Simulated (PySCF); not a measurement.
Isomers of C4H7N. Computed with TDDFT wB97X-D/def2-SVPD, vertical, gas phase, core orbitals frozen in the response (PySCF 2.14.0, density-fitted response routines). Geometries: PBE0-D3(BJ)/def2-SVP; one conformer of each isolated species. Triplets are in the Tamm–Dancoff approximation. 'Strongest' means the level of largest summed f among the lowest 10 singlets; it needn't be the same kind of state in each.

Task: Rank by computed HOMO energy, lowest first.
A. `CCCC#N`
B. `C=C[C@H]1CN1`
C. `N[C@@H]1[C@H]2C[C@@H]12`
D. `[C-]#[N+]C(C)C`
E. `C#CCCN`

Result: A (-11.22 eV), D (-10.56 eV), E (-8.94 eV), B (-8.82 eV), C (-8.67 eV).

| SMILES | HOMO (eV) | LUMO (eV) | α (au) | f (strongest) | f (S1) | S1 mainly |
| --- | --- | --- | --- | --- | --- | --- |
| CCCC#N | -11.22 | 1.99 | 53.3 | 0.08 | 0.000 | H-1→L+3 (28%) |
| [C-]#[N+]C(C)C | -10.56 | 2.05 | 54.2 | 0.53 | 0.000 | H-1→L+2 (32%) |
| C#CCCN | -8.94 | 2.28 | 56.6 | 0.06 | 0.000 | H-1→L+1 (32%) |
| C=C[C@H]1CN1 | -8.82 | 1.75 | 55.5 | 0.19 | 0.191 | H→L (95%) |
| N[C@@H]1[C@H]2C[C@@H]12 | -8.67 | 2.60 | 52.9 | 0.11 | 0.019 | H→L (81%) |

H and L stand for HOMO and LUMO.

- `CCCC#N`: Löwdin shares by element: HOMO (one of a set within 0.03 eV) carbon 49% or more, nitrogen 42%; LUMO carbon 58% (atoms not listed hold the other 42%).
- `[C-]#[N+]C(C)C`: Löwdin shares by element: HOMO carbon 81% or more, nitrogen 16%; LUMO carbon 41% or more, hydrogen 12% or more (atoms not listed hold the other 47%).
- `C#CCCN`: Löwdin shares by element: HOMO nitrogen 60%, carbon 13% or more, hydrogen 12% or more; LUMO carbon 58% (atoms not listed hold the other 42%).
- `C=C[C@H]1CN1`: Löwdin shares by element: HOMO carbon 43% or more, nitrogen 32% (atoms not listed hold the other 25%); LUMO carbon 73% or more, hydrogen 6% or more (atoms not listed hold the other 21%).
- `N[C@@H]1[C@H]2C[C@@H]12`: Löwdin shares by element: HOMO nitrogen 45%, carbon 38% or more (atoms not listed hold the other 17%); LUMO hydrogen 31% or more, carbon 17% or more, nitrogen 14% (atoms not listed hold the other 38%).

Run times: 5 timed runs behind this (TDDFT wB97X-D/def2-SVPD; inputs of 12 atoms) took 36 s to 2.2 min of wall time each (median 66 s), on one thread of various Arm Neoverse and Intel Xeon processors (where recorded). Some hosts were shared, so the times are rough.
